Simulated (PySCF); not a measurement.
# BH (SMILES [BH]): RPA@PBE/ccECP-cc-pVDZ (core potential)

What is the energy change on altering one bond length of BH at RPA@PBE/ccECP-cc-pVDZ (core potential)? Input form: a Python script.

The calculation is run with PySCF 2.14.0.

## 1. The structure to begin with

BH: 2 atoms, total charge 0, spin state singlet. As SMILES, `[BH]`. The bond length is the measured one.

Bond lengths: B1–H2 1.232 Å.

## 2. A single-point energy at RPA@PBE/ccECP-cc-pVDZ (core potential)

The input, input.py:

```python
# borane(1)
from pyscf import gto, dft
from pyscf.gw.rpa import RPA

system = gto.M(
    atom=[
    ('B', (0.000000, 0.000000, 0.000000)),
    ('H', (0.000000, 0.000000, 1.232400)),
],
    basis='ccecp-cc-pvdz',
    verbose=3,
    ecp='ccecp',
    charge=0,
    max_memory=1860,
)

mf = dft.RKS(system)
mf.xc = 'pbe'
mf.conv_tol = 1e-10
mf.grids.level = 5
mf.kernel()
if not mf.converged:
    mf = mf.newton().run(mf.mo_coeff, mf.mo_occ)

rpa = RPA(mf)
rpa.kernel()
e_exx = mf.to_hf().energy_tot(mf.make_rdm1())
e_tot = e_exx + rpa.e_corr
print('E(%s) = %.9f' % ('PBE', e_tot))
```

Launch:

```bash
OMP_NUM_THREADS=1 python input.py
```

The log of the run:

```text
converged SCF energy = -3.22565746239908

WARN: Even tempered Gaussians are generated as DF auxbasis for  B H

E(RPA) = -3.28752512568117  E_corr = -0.151161649831979  E_hf = -3.13636347584919
E(PBE) = -3.287524749
```

Run time: 1.1 s. Hardware: 1 thread of Arm Neoverse V2, shared host; peak memory 0.16 GiB.

## 3. The distorted shape, same level

The input, input.py:

```python
from pyscf import gto, dft
from pyscf.gw.rpa import RPA

mol = gto.M(
    atom=[
    ('B', (0.000000, 0.000000, -0.246500)),
    ('H', (0.000000, 0.000000, 1.232400)),
],
    basis='ccecp-cc-pvdz',
    verbose=3,
    max_memory=1860,
    ecp={'B': 'ccecp', 'H': 'ccecp'},
)

mf = dft.RKS(mol)
mf.xc = 'pbe'
mf.conv_tol = 1e-10
mf.grids.level = 5
mf.kernel()
if not mf.converged:
    mf = mf.newton().run(mf.mo_coeff, mf.mo_occ)

rpa = RPA(mf)
rpa.kernel()
e_exx = mf.to_hf().energy_tot(mf.make_rdm1())
e_final = e_exx + rpa.e_corr
print('Final energy', e_final)
```

Launch:

```bash
OMP_NUM_THREADS=1 python input.py
```

The log of the run:

```text
converged SCF energy = -3.21656839706521

WARN: Even tempered Gaussians are generated as DF auxbasis for  H B

E(RPA) = -3.27598756736602  E_corr = -0.156999861280719  E_hf = -3.1189877060853
Final energy -3.2759870885589053
```

Wall time 1 s (1 thread of Arm Neoverse V2, shared host); peak memory 0.16 GiB.

## 4. Outcome

Level: RPA@PBE/ccECP-cc-pVDZ (core potential).

| quantity | value |
| --- | --- |
| first shape: total energy | -3.28752 Eh |
| first shape: dipole moment (PBE Kohn–Sham density) | 1.69 D |
| first shape: HOMO energy (PBE Kohn–Sham orbitals) | -5.38 eV |
| first shape: LUMO energy (PBE Kohn–Sham orbitals) | -3.25 eV |
| first shape: HOMO–LUMO gap (PBE Kohn–Sham orbitals) | 2.13 eV |
| first shape: RPA correlation energy | -151.2 mEh |
| distorted shape: total energy | -3.27599 Eh |
| distorted shape: dipole moment (PBE Kohn–Sham density) | 0.85 D |
| distorted shape: HOMO energy (PBE Kohn–Sham orbitals) | -5.68 eV |
| distorted shape: LUMO energy (PBE Kohn–Sham orbitals) | -3.41 eV |
| distorted shape: HOMO–LUMO gap (PBE Kohn–Sham orbitals) | 2.27 eV |
| distorted shape: RPA correlation energy | -157.0 mEh |
| energy change with the B1–H2 bond stretched from 1.232 to 1.479 Å | 0.314 eV |

In words: With the B1–H2 bond stretched from 1.232 to 1.479 Å the energy rises by 0.31 eV (7.2 kcal/mol). The first shape isn't relaxed at this level, so the change isn't measured from a minimum.
